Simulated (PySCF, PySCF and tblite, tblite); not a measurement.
**C2H6S: conformers and averaged spectra**

Aim: find the conformers of C2H6S (`CCS`), weigh them, and average their properties.

Computed with tblite 0.8.0 (tight binding) and PySCF 2.14.0 (DFT, with response routines of our own); each step states its level. Atoms count from 0 throughout.

## 1. The molecule as given

9 atoms, charge 0, multiplicity 1; geometry from: MMFF94s geometry.

Bonds of the start (Å): C0–C1 1.50, C0–H3 1.10, C0–H4 1.11, C0–H5 1.09, C1–H6 1.10, C1–H7 1.09, C1–S2 1.82, S2–H8 1.34.

## 2. GFN2-xTB relaxation, conformer 1

Job settings and geometry (Å):

```
{"job": {"xc": "GFN2-xTB", "basis": "xTB", "kind": "relax"}, "charge": 0, "multiplicity": 1}
C     -0.830900     0.388900    -0.279000
C      0.197400    -0.583700     0.217900
S      1.704400    -0.529300    -0.797600
H     -1.142700     0.170100    -1.314100
H     -1.736400     0.338300     0.357200
H     -0.476800     1.422300    -0.247600
H      0.476100    -0.348500     1.256700
H     -0.189900    -1.602300     0.210100
H      2.012300     0.750100    -0.543600
```

The run is started by

```sh
$ OMP_NUM_THREADS=1 python ens_run.py task.json out
```

The driver reads the study from task.json and runs its stages one after another.

Output:

```text
step      E/eV     max force
  0    -287.81585    1.178
  1    -287.83718    0.280
  2    -287.84087    0.225
  3    -287.84417    0.174
  4    -287.84613    0.138
  5    -287.84762    0.124
  6    -287.84806    0.053
  7    -287.84824    0.045
  8    -287.84838    0.038
  9    -287.84838    0.038
 10    -287.84845    0.026
 11    -287.84852    0.024
 12    -287.84856    0.028
 13    -287.84867    0.030
 14    -287.84872    0.025
 15    -287.84876    0.020
 16    -287.84879    0.021
 17    -287.84883    0.024
 18    -287.84886    0.016
 19    -287.84888    0.009
 20    -287.84889    0.012
 21    -287.84891    0.019
 22    -287.84894    0.022
 23    -287.84897    0.019
 24    -287.84900    0.018
 25    -287.84903    0.018
 26    -287.84906    0.024
 27    -287.84909    0.023
 28    -287.84912    0.016
 29    -287.84914    0.014
 30    -287.84916    0.018
 31    -287.84919    0.023
 32    -287.84922    0.023
 33    -287.84925    0.016
 34    -287.84927    0.014
 35    -287.84928    0.013
 36    -287.84929    0.014
 37    -287.84931    0.011
 38    -287.84931    0.006
 39    -287.84932    0.004
 40    -287.84932    0.003
```

Gain 0.033 eV; displacement 0.04 Å root mean square.

GFN2-xTB relaxation, conformer 2:

Job settings and geometry (Å):

```
{"job": {"xc": "GFN2-xTB", "basis": "xTB", "kind": "relax"}, "charge": 0, "multiplicity": 1}
C     -0.988300    -0.450600    -0.094400
C      0.207900     0.427800     0.177000
S      1.750300    -0.544800     0.037500
H     -1.913500     0.152600    -0.007000
H     -0.972800    -0.858300    -1.102000
H     -1.071600    -1.280500     0.612700
H      0.251300     1.261100    -0.523300
H      0.162300     0.841000     1.202600
H      2.588000     0.457700     0.327500
```

Output:

```text
step      E/eV     max force
  0    -287.76633    0.893
  1    -287.78136    0.196
  2    -287.78294    0.114
  3    -287.78448    0.108
  4    -287.78526    0.093
  5    -287.78594    0.084
  6    -287.78623    0.047
  7    -287.78641    0.050
  8    -287.78660    0.047
  9    -287.78675    0.048
 10    -287.78684    0.025
 11    -287.78684    0.025
 12    -287.78687    0.022
 13    -287.78694    0.020
 14    -287.78696    0.018
 15    -287.78699    0.012
 16    -287.78701    0.013
 17    -287.78704    0.017
 18    -287.78705    0.015
 19    -287.78707    0.012
 20    -287.78708    0.011
 21    -287.78709    0.011
 22    -287.78710    0.008
 23    -287.78711    0.004
```

Gain 0.021 eV; displacement 0.02 Å root mean square.

## 3. DFT optimisation, start 1: PBE0-D3(BJ)/def2-SVP

Job settings and geometry (Å):

```
{"job": {"kind": "geom", "xc": "PBE0", "basis": "def2-SVP", "d3": "d3bj", "grid": 1, "maxiter": 40}, "charge": 0, "multiplicity": 1}
C     -0.853681     0.403347    -0.271452
C      0.192430    -0.566390     0.241259
S      1.707771    -0.555984    -0.784180
H     -1.099818     0.183162    -1.307681
H     -1.758918     0.320743     0.326930
H     -0.491448     1.428158    -0.211887
H      0.483098    -0.341512     1.267521
H     -0.164533    -1.594396     0.190007
H      1.998660     0.728865    -0.590403
```

Output:

```text
step      E/eV     max force
  0    -12996.01846   0.8387
  1    -12996.04543   0.2169
  2    -12996.04648   0.0361
  3    -12996.04673   0.0391
  4    -12996.04675   0.0042
```

It took 7.3 s on 1 thread of Arm Neoverse V1, shared host; peak memory 0.36 GiB.

Gain 0.028 eV; displacement 0.04 Å root mean square.

## 4. DFT optimisation, start 2: PBE0-D3(BJ)/def2-SVP

Job settings and geometry (Å):

```
{"job": {"kind": "geom", "xc": "PBE0", "basis": "def2-SVP", "d3": "d3bj", "grid": 1, "maxiter": 40}, "charge": 0, "multiplicity": 1}
C     -1.004393    -0.441670    -0.094101
C      0.195961     0.439418     0.187638
S      1.737494    -0.552330     0.032637
H     -1.919941     0.139379    -0.006042
H     -0.945292    -0.852521    -1.099442
H     -1.043250    -1.267002     0.613280
H      0.260001     1.258612    -0.528501
H      0.163068     0.836973     1.201947
H      2.451643     0.172566     0.891037
```

Output:

```text
step      E/eV     max force
  0    -12995.96491   0.6996
  1    -12995.99618   0.4733
  2    -12995.98437   0.3867
  3    -12996.00194   0.0740
  4    -12996.00328   0.3771
  5    -12996.00675   0.1555
  6    -12996.00881   0.0744
  7    -12996.00925   0.3161
  8    -12996.01061   0.0611
  9    -12996.01100   0.0135
```

Wall time 14 s (1 thread of Arm Neoverse V1, shared host); peak memory 0.36 GiB.

The energy fell by 0.046 eV, and the atoms moved 0.15 Å (root mean square).

## 5. Shieldings, conformer 1: PBE0/pcSseg-1

Job settings and geometry (Å):

```
{"job": {"xc": "PBE0", "basis": "pcSseg-1", "kind": "nmr", "pop": true}, "charge": 0, "multiplicity": 1}
C     -0.868433     0.399857    -0.271116
C      0.205185    -0.550005     0.221687
S      1.717107    -0.566258    -0.793308
H     -1.144303     0.176793    -1.312378
H     -1.773370     0.323360     0.353478
H     -0.523408     1.445080    -0.232981
H      0.475095    -0.346443     1.269525
H     -0.148047    -1.592625     0.186585
H      2.073735     0.716234    -0.561377
```

Output:

```text
coarse grid: 7520 points
cycle   1  E = -477.7046126616  dE =  4.411e-02  |g| = 2.548e-01  |ddm| = 2.456e+00
cycle   2  E = -477.7071664915  dE = -2.554e-03  |g| = 2.545e-01  |ddm| = 5.248e-01
cycle   3  E = -477.7242329186  dE = -1.707e-02  |g| = 2.677e-02  |ddm| = 2.374e-01
cycle   4  E = -477.7243726991  dE = -1.398e-04  |g| = 1.527e-02  |ddm| = 4.799e-02
cycle   5  E = -477.7244306684  dE = -5.797e-05  |g| = 2.697e-03  |ddm| = 1.749e-02
cycle   6  E = -477.7244321148  dE = -1.446e-06  |g| = 9.382e-04  |ddm| = 2.543e-03
final grid: 66400 points
cycle   7  E = -477.7445018359  dE = -1.326e-05  |g| = 6.693e-03  |ddm| = 1.746e-02
cycle   8  E = -477.7444951007  dE =  6.735e-06  |g| = 8.389e-03  |ddm| = 1.283e-02
cycle   9  E = -477.7445128449  dE = -1.774e-05  |g| = 5.281e-04  |ddm| = 7.509e-03
cycle  10  E = -477.7445129140  dE = -6.902e-08  |g| = 1.131e-04  |ddm| = 5.754e-04
cycle  11  E = -477.7445129169  dE = -2.967e-09  |g| = 2.687e-05  |ddm| = 9.514e-05
cycle  12  E = -477.7445129171  dE = -1.614e-10  |g| = 6.406e-06  |ddm| = 2.665e-05
converged SCF energy = -477.7445129171

GIAO shielding tensors (ppm)
atom      isotropic    diamagn.    paramagn.     s11        s22        s33       span
  0 C      161.529     247.767     -86.238    144.076    155.460    185.052     40.976
  1 C      159.006     248.102     -89.097    142.393    162.560    172.065     29.672
  2 S      563.557    1054.924    -491.367    413.215    495.721    781.734    368.519
  3 H       29.931      29.365       0.567     26.405     28.150     35.238      8.833
  4 H       29.850      29.295       0.555     25.146     26.911     37.492     12.346
  5 H       30.346      30.185       0.160     26.583     28.845     35.608      9.025
  6 H       28.660      30.140      -1.480     22.257     28.170     35.553     13.296
  7 H       29.345      29.733      -0.388     23.689     28.164     36.182     12.493
  8 H       29.850      29.457       0.392     23.102     28.078     38.369     15.267
```

Run time: 4 s. Hardware: 1 thread of Arm Neoverse V1, shared host; peak memory 0.46 GiB.

In short: HOMO -6.79 eV, LUMO 0.62 eV; dipole 1.77 D.

## 6. Single-point energy, conformer 1: PBE0/def2-TZVP

The job, as its differences from that of step 5:

```diff
@@ -1,2 +1,2 @@
-{"job": {"xc": "PBE0", "basis": "pcSseg-1", "kind": "nmr", "pop": true}, "charge": 0, "multiplicity": 1}
+{"job": {"xc": "PBE0", "basis": "def2-TZVP", "kind": "sp"}, "charge": 0, "multiplicity": 1}
 C     -0.868433     0.399857    -0.271116
```

Output:

```text
coarse grid: 7520 points
cycle   1  E = -477.7984448127  dE =  3.471e-02  |g| = 2.708e-01  |ddm| = 1.981e+00
cycle   2  E = -477.7995612327  dE = -1.116e-03  |g| = 2.772e-01  |ddm| = 5.031e-01
cycle   3  E = -477.8195638438  dE = -2.000e-02  |g| = 3.238e-02  |ddm| = 2.338e-01
cycle   4  E = -477.8197466600  dE = -1.828e-04  |g| = 1.969e-02  |ddm| = 4.316e-02
cycle   5  E = -477.8198439041  dE = -9.724e-05  |g| = 3.133e-03  |ddm| = 1.624e-02
cycle   6  E = -477.8198457895  dE = -1.885e-06  |g| = 1.089e-03  |ddm| = 2.466e-03
final grid: 66400 points
cycle   7  E = -477.8154954030  dE = -2.851e-05  |g| = 7.940e-03  |ddm| = 2.925e-02
cycle   8  E = -477.8154871868  dE =  8.216e-06  |g| = 9.409e-03  |ddm| = 1.132e-02
cycle   9  E = -477.8155083655  dE = -2.118e-05  |g| = 8.965e-04  |ddm| = 6.881e-03
cycle  10  E = -477.8155085590  dE = -1.936e-07  |g| = 2.113e-04  |ddm| = 7.163e-04
cycle  11  E = -477.8155085700  dE = -1.094e-08  |g| = 4.366e-05  |ddm| = 1.665e-04
cycle  12  E = -477.8155085704  dE = -4.295e-10  |g| = 1.210e-05  |ddm| = 4.242e-05
converged SCF energy = -477.8155085704
```

Run time: 2.4 s. Hardware: 1 thread of Arm Neoverse V1, shared host; peak memory 0.6 GiB.

Key values: HOMO -6.76 eV, LUMO 0.47 eV; dipole 1.66 D.

## 7. Shieldings, conformer 2: PBE0/pcSseg-1

Job settings and geometry (Å):

```
{"job": {"xc": "PBE0", "basis": "pcSseg-1", "kind": "nmr", "pop": false}, "charge": 0, "multiplicity": 1}
C     -1.006804    -0.438870    -0.108909
C      0.199269     0.401906     0.264060
S      1.699203    -0.636889     0.206339
H     -1.922134     0.172118    -0.088572
H     -0.901261    -0.858967    -1.120973
H     -1.140110    -1.276276     0.593229
H      0.313720     1.244127    -0.435499
H      0.082604     0.814519     1.277817
H      2.570804     0.311757     0.610961
```

Output:

```text
coarse grid: 7520 points
cycle   1  E = -477.7028715132  dE =  4.432e-02  |g| = 2.566e-01  |ddm| = 2.462e+00
cycle   2  E = -477.7036110995  dE = -7.396e-04  |g| = 2.689e-01  |ddm| = 5.400e-01
cycle   3  E = -477.7227580412  dE = -1.915e-02  |g| = 2.536e-02  |ddm| = 2.565e-01
cycle   4  E = -477.7228803753  dE = -1.223e-04  |g| = 1.397e-02  |ddm| = 4.376e-02
cycle   5  E = -477.7229283158  dE = -4.794e-05  |g| = 3.109e-03  |ddm| = 1.717e-02
cycle   6  E = -477.7229303937  dE = -2.078e-06  |g| = 9.241e-04  |ddm| = 2.671e-03
final grid: 66400 points
cycle   7  E = -477.7433136823  dE = -1.304e-05  |g| = 6.486e-03  |ddm| = 1.711e-02
cycle   8  E = -477.7433080209  dE =  5.661e-06  |g| = 7.965e-03  |ddm| = 1.190e-02
cycle   9  E = -477.7433239282  dE = -1.591e-05  |g| = 5.719e-04  |ddm| = 6.949e-03
cycle  10  E = -477.7433240114  dE = -8.317e-08  |g| = 1.024e-04  |ddm| = 6.083e-04
cycle  11  E = -477.7433240137  dE = -2.349e-09  |g| = 2.702e-05  |ddm| = 8.449e-05
cycle  12  E = -477.7433240139  dE = -1.596e-10  |g| = 7.353e-06  |ddm| = 2.633e-05
converged SCF energy = -477.7433240139

GIAO shielding tensors (ppm)
atom      isotropic    diamagn.    paramagn.     s11        s22        s33       span
  0 C      168.604     247.110     -78.505    157.062    162.236    186.515     29.453
  1 C      160.033     248.800     -88.767    145.976    160.914    173.209     27.233
  2 S      599.894    1055.065    -455.172    456.509    490.865    852.308    395.799
  3 H       29.960      28.932       1.027     25.435     27.041     37.403     11.969
  4 H       30.165      29.246       0.919     25.979     28.439     36.079     10.100
  5 H       30.143      29.071       1.072     25.969     28.394     36.065     10.095
  6 H       28.738      30.452      -1.714     22.715     27.997     35.503     12.788
  7 H       28.775      30.263      -1.488     22.792     28.015     35.519     12.727
  8 H       29.488      29.071       0.417     21.906     26.871     39.688     17.782
```

Run time: 2.8 s. Hardware: 1 thread of Arm Neoverse V1, shared host; peak memory 0.47 GiB.

In short: HOMO -6.73 eV, LUMO 0.57 eV; dipole 1.76 D.

## 8. Single-point energy, conformer 2: PBE0/def2-TZVP

The job, as its differences from that of step 7:

```diff
@@ -1,2 +1,2 @@
-{"job": {"xc": "PBE0", "basis": "pcSseg-1", "kind": "nmr", "pop": false}, "charge": 0, "multiplicity": 1}
+{"job": {"xc": "PBE0", "basis": "def2-TZVP", "kind": "sp"}, "charge": 0, "multiplicity": 1}
 C     -1.006804    -0.438870    -0.108909
```

Output:

```text
coarse grid: 7520 points
cycle   1  E = -477.7970879762  dE =  3.466e-02  |g| = 2.715e-01  |ddm| = 1.988e+00
cycle   2  E = -477.7960286977  dE =  1.059e-03  |g| = 2.911e-01  |ddm| = 5.323e-01
cycle   3  E = -477.8182917681  dE = -2.226e-02  |g| = 3.234e-02  |ddm| = 2.494e-01
cycle   4  E = -477.8184840356  dE = -1.923e-04  |g| = 1.773e-02  |ddm| = 4.209e-02
cycle   5  E = -477.8185615004  dE = -7.746e-05  |g| = 3.857e-03  |ddm| = 1.614e-02
cycle   6  E = -477.8185646458  dE = -3.145e-06  |g| = 1.145e-03  |ddm| = 3.004e-03
final grid: 66400 points
cycle   7  E = -477.8146458517  dE = -2.754e-05  |g| = 7.517e-03  |ddm| = 2.829e-02
cycle   8  E = -477.8146395662  dE =  6.286e-06  |g| = 8.628e-03  |ddm| = 1.056e-02
cycle   9  E = -477.8146571230  dE = -1.756e-05  |g| = 9.279e-04  |ddm| = 6.372e-03
cycle  10  E = -477.8146573368  dE = -2.138e-07  |g| = 2.041e-04  |ddm| = 7.421e-04
cycle  11  E = -477.8146573470  dE = -1.022e-08  |g| = 3.740e-05  |ddm| = 1.637e-04
cycle  12  E = -477.8146573473  dE = -3.001e-10  |g| = 1.070e-05  |ddm| = 2.969e-05
converged SCF energy = -477.8146573473
```

Wall time 2.3 s (1 thread of Arm Neoverse V1, shared host); peak memory 0.59 GiB.

In short: HOMO -6.72 eV, LUMO 0.43 eV; dipole 1.66 D.

## 9. Averages: properties at PBE0/pcSseg-1

Job settings and geometry (Å):

```
{"job": {"study": "conf", "smiles": "CCS", "search": {"seed": 7615, "n_embed": 90, "ff_keep": 14, "window": 4.0, "nmax": 5, "temps": [180, 230, 298.15, 330, 400], "t_ref": 298.15, "order": 0.0005, "geom": true}, "level": {"nmr": {"xc": "PBE0", "basis": "pcSseg-1"}, "sp": {"xc": "PBE0", "basis": "def2-TZVP"}}, "kind": "conf"}, "charge": 0, "multiplicity": 1}
C     -0.868433     0.399857    -0.271116
C      0.205185    -0.550005     0.221687
S      1.717107    -0.566258    -0.793308
H     -1.144303     0.176793    -1.312378
H     -1.773370     0.323360     0.353478
H     -0.523408     1.445080    -0.232981
H      0.475095    -0.346443     1.269525
H     -0.148047    -1.592625     0.186585
H      2.073735     0.716234    -0.561377
```

Output:

```text
conformer  sym    E(xTB)   E(DFT)   G(298.15 K)  weight  dipole/D
    1     C1      0.000    0.000    0.000   0.7667    1.665
    2     Cs      1.349    0.569    0.705   0.2333    1.663

mean shielding (ppm) by class
class atoms           180 K      230 K   298.15 K      330 K      400 K
  0 C  0            162.604    162.896     163.18    163.281    163.453
  1 C  1            159.162    159.204    159.246     159.26    159.285
  2 S  2            569.078    570.576    572.034    572.552    573.439
  3 H  3,4,5         30.049     30.051     30.053     30.054     30.055
  4 H  6,7           28.965     28.955     28.945     28.942     28.936
  5 H  8             29.795      29.78     29.765      29.76     29.751
```

It took 12 s on 1 thread of Arm Neoverse V1, shared host. This counts the runs that the step sums up.

The search (ETKDG and KDG, MMFF94s, GFN2-xTB) embedded 90 structures, kept 2 distinct ones after the force field and 2 after xTB; 2 were carried on (window 4.0 kcal/mol at the search's own energies). Energies: PBE0/def2-TZVP with D3(BJ).

The conformers at 298 K:

```csv
no.,group,mirror pair,ΔE xTB,ΔE DFT,ΔG,weight (%),μ (D),C0–C1–S2–H8 (°),"A, B, C (GHz)"
1,C1,yes,0.00,0.00,0.00,76.7,1.67,64,"29.00, 5.27, 4.84"
2,Cs,no,1.35,0.57,0.70,23.3,1.66,-178,"28.68, 5.46, 4.87"
```

Energies in kcal/mol. ΔG holds xTB vibrations and rotation, symmetry numbers and mirror pairs.

Weights (%) by temperature:

```csv
no.,180 K,230 K,298 K,330 K,400 K
1,84.8,80.7,76.7,75.2,72.8
2,15.2,19.3,23.3,24.8,27.2
```

Other ways of weighting, at the same temperature:

```csv
scheme,1,2,mean μ (D)
DFT free energy,77,23,1.67
"DFT energy, symmetry counted",84,16,1.67
DFT energy alone,72,28,1.66
"xTB energy, symmetry counted",95,5,1.67
xTB free energy,92,8,1.67
lowest conformer only,100,0,1.67
equal weights,50,50,1.66
conformers found from three starts alone,100,0,1.67
```

Shifts against references run at the same level (33S CS2 496, 13C TMS 184.4, 1H TMS 31.27 ppm of shielding), by class of atoms, at 298 K:

```csv
atoms,environment,no. 1,no. 2,average
C1,sp3 CH2 bonded to S,25.4,24.4,25.2
C0,methyl carbon,22.9,15.8,21.2
"H6, H7",hydrogen on an sp3 CH2 bonded to S,2.26,2.51,2.32
H8,hydrogen on a thiol sulfur,1.42,1.78,1.50
"H3, H4, H5",hydrogen on a methyl carbon,1.22,1.18,1.21
S2,thiol sulfur,-68,-104,-76
```

Effective distances for nuclear Overhauser effects, ⟨r⁻⁶⟩^(−1/6) over all pairs of two classes (Å): H3···H6 2.64; H6···H8 2.80; H3···H8 3.20.

## 10. Shieldings, conformer 1: PBE0/pcSseg-1 in cyclohexane

Job settings and geometry (Å):

```
{"job": {"xc": "PBE0", "basis": "pcSseg-1", "solvent": "cyclohexane", "kind": "nmr", "pop": false}, "charge": 0, "multiplicity": 1}
C     -0.868433     0.399857    -0.271116
C      0.205185    -0.550005     0.221687
S      1.717107    -0.566258    -0.793308
H     -1.144303     0.176793    -1.312378
H     -1.773370     0.323360     0.353478
H     -0.523408     1.445080    -0.232981
H      0.475095    -0.346443     1.269525
H     -0.148047    -1.592625     0.186585
H      2.073735     0.716234    -0.561377
```

Output:

```text
coarse grid: 7520 points
cycle   1  E = -477.7077057277  dE =  4.118e-02  |g| = 2.496e-01  |ddm| = 2.456e+00
cycle   2  E = -477.7102942580  dE = -2.589e-03  |g| = 2.476e-01  |ddm| = 4.959e-01
cycle   3  E = -477.7262533978  dE = -1.596e-02  |g| = 2.648e-02  |ddm| = 2.212e-01
cycle   4  E = -477.7263959612  dE = -1.426e-04  |g| = 1.438e-02  |ddm| = 4.379e-02
cycle   5  E = -477.7264455059  dE = -4.954e-05  |g| = 2.514e-03  |ddm| = 1.576e-02
cycle   6  E = -477.7264467429  dE = -1.237e-06  |g| = 9.558e-04  |ddm| = 2.404e-03
final grid: 66400 points
cycle   7  E = -477.7465124059  dE = -1.351e-05  |g| = 6.620e-03  |ddm| = 1.739e-02
cycle   8  E = -477.7465066039  dE =  5.802e-06  |g| = 8.131e-03  |ddm| = 1.237e-02
cycle   9  E = -477.7465231856  dE = -1.658e-05  |g| = 4.921e-04  |ddm| = 7.008e-03
cycle  10  E = -477.7465232447  dE = -5.915e-08  |g| = 1.030e-04  |ddm| = 5.175e-04
cycle  11  E = -477.7465232471  dE = -2.411e-09  |g| = 2.769e-05  |ddm| = 8.229e-05
cycle  12  E = -477.7465232473  dE = -1.723e-10  |g| = 6.230e-06  |ddm| = 2.672e-05
converged SCF energy = -477.7465232473

GIAO shielding tensors (ppm)
atom      isotropic    diamagn.    paramagn.     s11        s22        s33       span
  0 C      161.859     247.817     -85.959    144.231    155.930    185.415     41.184
  1 C      159.224     248.169     -88.945    142.158    162.887    172.626     30.468
  2 S      574.030    1055.197    -481.167    426.690    503.911    791.488    364.797
  3 H       29.957      29.384       0.573     26.393     28.192     35.285      8.892
  4 H       29.807      29.235       0.572     25.096     26.833     37.491     12.395
  5 H       30.287      30.138       0.149     26.489     28.781     35.591      9.101
  6 H       28.611      30.074      -1.464     22.180     28.098     35.554     13.374
  7 H       29.260      29.665      -0.405     23.558     28.070     36.150     12.591
  8 H       29.587      29.309       0.278     22.806     27.649     38.307     15.501
```

Run time: 3.1 s. Hardware: 1 thread of Arm Neoverse V1, shared host; peak memory 0.49 GiB.

In short: HOMO -6.82 eV, LUMO 0.72 eV; dipole 1.98 D.

## 11. Single-point energy, conformer 1: PBE0/def2-TZVP in cyclohexane

The job, as its differences from that of step 10:

```diff
@@ -1,2 +1,2 @@
-{"job": {"xc": "PBE0", "basis": "pcSseg-1", "solvent": "cyclohexane", "kind": "nmr", "pop": false}, "charge": 0, "multiplicity": 1}
+{"job": {"xc": "PBE0", "basis": "def2-TZVP", "solvent": "cyclohexane", "kind": "sp"}, "charge": 0, "multiplicity": 1}
 C     -0.868433     0.399857    -0.271116
```

Output:

```text
coarse grid: 7520 points
cycle   1  E = -477.8013746217  dE =  3.192e-02  |g| = 2.663e-01  |ddm| = 1.980e+00
cycle   2  E = -477.8027145133  dE = -1.340e-03  |g| = 2.699e-01  |ddm| = 4.755e-01
cycle   3  E = -477.8215089905  dE = -1.879e-02  |g| = 3.126e-02  |ddm| = 2.174e-01
cycle   4  E = -477.8216853695  dE = -1.764e-04  |g| = 1.842e-02  |ddm| = 3.934e-02
cycle   5  E = -477.8217676507  dE = -8.228e-05  |g| = 2.826e-03  |ddm| = 1.468e-02
cycle   6  E = -477.8217691351  dE = -1.484e-06  |g| = 1.091e-03  |ddm| = 2.266e-03
final grid: 66400 points
cycle   7  E = -477.8174155958  dE = -2.875e-05  |g| = 7.943e-03  |ddm| = 2.916e-02
cycle   8  E = -477.8174085940  dE =  7.002e-06  |g| = 9.184e-03  |ddm| = 1.112e-02
cycle   9  E = -477.8174285677  dE = -1.997e-05  |g| = 8.328e-04  |ddm| = 6.533e-03
cycle  10  E = -477.8174287317  dE = -1.640e-07  |g| = 1.950e-04  |ddm| = 6.555e-04
cycle  11  E = -477.8174287410  dE = -9.295e-09  |g| = 4.122e-05  |ddm| = 1.534e-04
cycle  12  E = -477.8174287414  dE = -3.643e-10  |g| = 1.240e-05  |ddm| = 3.460e-05
converged SCF energy = -477.8174287414
```

Wall time 2.6 s (1 thread of Arm Neoverse V1, shared host); peak memory 0.61 GiB.

This run: HOMO -6.79 eV, LUMO 0.56 eV; dipole 1.88 D.

(Part 1 of 3 ends here.)
